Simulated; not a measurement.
Fluorite CdF₂ was calculated with PBEsol-D3(BJ) (plane waves, PAW).

Run with plane-wave cutoff 520 eV, 12×12×12 k mesh, Fermi–Dirac smearing 0.01 eV, scalar-relativistic PAW data made under PBE.

A third-order Birch–Murnaghan fit to the energies gives V0 = 12.801 Å³/atom, B0 = 113 GPa, B′ = 4.9.

```json
[
 {"V (Å³/atom)": "12.034", "P (GPa)": "8.13"},
 {"V (Å³/atom)": "12.290", "P (GPa)": "5.10"},
 {"V (Å³/atom)": "12.546", "P (GPa)": "…"},
 {"V (Å³/atom)": "12.802", "P (GPa)": "-0.01"},
 {"V (Å³/atom)": "13.058", "P (GPa)": "…"},
 {"V (Å³/atom)": "13.314", "P (GPa)": "…"},
 {"V (Å³/atom)": "13.570", "P (GPa)": "-5.74"}
]
```

Question: Estimate the withheld pressures from this fit; the answers are the runs' own values.

Answer: 
- 12.546, P (GPa): 2.39
- 13.058, P (GPa): -2.15
- 13.314, P (GPa): -4.05

The formula P = (3/2) B0 (x^(7/3) − x^(5/3)) [1 + (3/4)(B′ − 4)(x^(2/3) − 1)] with x = V0/V meets the computed pressures within 0.03 GPa when these rounded values are put in.

The computed numbers hold no vibrational or temperature effects.

The program is a quantum-chemistry and plane-wave code.
